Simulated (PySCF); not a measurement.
Job file and geometry (Å, from PBE0-D3(BJ)/def2-TZVP) of an NMR shielding run on `[S]=[Zn]`, SZn, PySCF 2.14.0, density-fitted response routines, GIAO PBE0/pcSseg-2 NMR shielding, non-relativistic, gas phase; density fitting, a coarse starting grid and PySCF grid level 2 are the driver's defaults:

```
$ OMP_NUM_THREADS=1 python probes_run.py task.json out

{"job": {"kind": "nmr", "xc": "PBE0", "basis": "pcSseg-2"}, "charge": 0, "multiplicity": 1}
S     -0.940010    -0.394920     0.102279
Zn     0.957417     0.366163    -0.114379
```

Q: Write the output of this run.

A: 
```
coarse grid: 13760 points
cycle   1  E = -2176.9923562208  dE = -1.048e-01  |g| = 1.286e+00  |ddm| = 1.621e+00
cycle   2  E = -2174.8352187759  dE =  2.157e+00  |g| = 3.324e+00  |ddm| = 2.833e+00
cycle   3  E = -2177.1530207734  dE = -2.318e+00  |g| = 4.799e-01  |ddm| = 2.600e+00
cycle   4  E = -2177.1665525942  dE = -1.353e-02  |g| = 3.811e-01  |ddm| = 8.798e-01
cycle   5  E = -2177.2133475538  dE = -4.679e-02  |g| = 5.733e-02  |ddm| = 3.384e-01
cycle   6  E = -2177.2146039141  dE = -1.256e-03  |g| = 9.129e-03  |ddm| = 6.934e-02
cycle   7  E = -2177.2146138783  dE = -9.964e-06  |g| = 2.142e-03  |ddm| = 6.690e-03
final grid: 24784 points
cycle   8  E = -2177.2146131659  dE =  1.045e-06  |g| = 2.910e-03  |ddm| = 3.872e-03
cycle   9  E = -2177.2146061551  dE =  7.011e-06  |g| = 5.831e-03  |ddm| = 7.722e-03
cycle  10  E = -2177.2146150202  dE = -8.865e-06  |g| = 1.012e-03  |ddm| = 5.966e-03
cycle  11  E = -2177.2146152032  dE = -1.830e-07  |g| = 2.012e-04  |ddm| = 7.031e-04
cycle  12  E = -2177.2146152070  dE = -3.848e-09  |g| = 3.246e-05  |ddm| = 1.334e-04
cycle  13  E = -2177.2146152074  dE = -3.715e-10  |g| = 3.896e-06  |ddm| = 4.262e-05
converged SCF energy = -2177.2146152074

GIAO shielding tensors (ppm)
atom      isotropic    diamagn.    paramagn.     s11        s22        s33       span
  0 S    -1078.924    1056.244   -2135.168  -2151.093  -2151.089   1065.411   3216.503
  1 Zn    2997.700    2523.821     473.879   2527.630   3232.732   3232.738    705.108
```

Q: Turn these shieldings into chemical shifts. Shifts are taken against calculated references (same method and geometry level): ³³S (σ = 512.98 ppm) vs CS2.

A: Averaging equivalent atoms: S 0: 1592 ppm. No reference was computed at this level for Zn. 

Size and cost of the density-fitted run: 116 basis functions, 3 s wall time on 1 thread of an AMD EPYC 9R45 96-Core, shared host; peak memory 0.43 GiB.
